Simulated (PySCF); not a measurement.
2-cyanothioacetamide, C3H4N2S.
Bonds: N1–C2 (triple), C2–C3, C3–C4, C4–N5, C4–S6 (double). Hydrogens: H7, H8 on C3; H9, H10 on N5.

A linear-response calculation (PySCF, def2-SVPD basis, gas phase, vertical, core orbitals frozen in the response) gave these numbers; the functional is withheld.

Orbital energies (eV): HOMO-3 -11.78, HOMO-2 -11.59, HOMO-1 -8.55, HOMO -8.05, LUMO -0.47, LUMO+1 0.71, LUMO+2 1.03.

```
state  E (eV)       f  main configurations (H = HOMO, L = LUMO)
   S1    3.47  0.0000                                 H→L (98%)
   S2    5.13   0.198                               H-1→L (93%)
   S3    5.94   0.080                               H→L+1 (86%)
   S4    6.30  0.0086                             H-1→L+1 (90%)
   S5    6.47   0.062                  H→L+2 (80%), H→L+5 (13%)
   S6    6.78  0.0005                             H-1→L+2 (89%)
```

Triplets, Tamm–Dancoff:

```tsv
state	E (eV)	λ (nm)	main configurations (H = HOMO, L = LUMO)
T1	3.17	391.7	H→L (98%)
T2	3.21	386.3	H-1→L (96%)
T3	5.67	218.7	H→L+1 (68%), H→L+2 (13%)
T4	6.12	202.7	H→L+2 (41%), H→L+1 (16%), H→L+5 (16%)
```

Vertical ionisation energy by ΔSCF with the same functional: 8.93 eV. Mean static polarisability: 71.5 au.

**Question.** Name the functional.
A. PBE
B. CAM-B3LYP
C. HF
D. B3LYP

**Answer.** B. CAM-B3LYP is range-separated, 19% exact exchange at short range and 65% at long range (ω = 0.33 bohr⁻¹). In this run −ε(HOMO) = 8.05 eV differs from the ΔSCF value by -0.88 eV, and S1 differs from the orbital gap of 7.58 eV by -4.11 eV. The ratio −ε(HOMO)/IP is 0.90. Usual ranges for neutral molecules in this basis: 0.85 to 0.93 with CAM-B3LYP, 0.5 to 0.7 with PBE, 0.67 to 0.83 with B3LYP; with Hartree–Fock the ratio is 1 or more (Koopmans' value less the relaxation energy is the ΔSCF value).

Method used: TDDFT CAM-B3LYP/def2-SVPD, vertical, gas phase, core orbitals frozen in the response (PySCF 2.14.0, density-fitted response routines). One conformer (not necessarily the lowest) at the PBE0-D3(BJ)/def2-SVP geometry, without solvent, vibrations or thermal averaging.

The values belong to the conformer `[N:1]#[C:2][CH2:3][C:4]([NH2:5])=[S:6]`: C2–C3–C4–N5 -2°, H–N5–C4–C3 180°, H–N5–C4–C3 1°.

Timing: the TDDFT CAM-B3LYP/def2-SVPD run behind this (10 atoms in its input) took 4.6 min of wall time on one thread (processor not recorded).
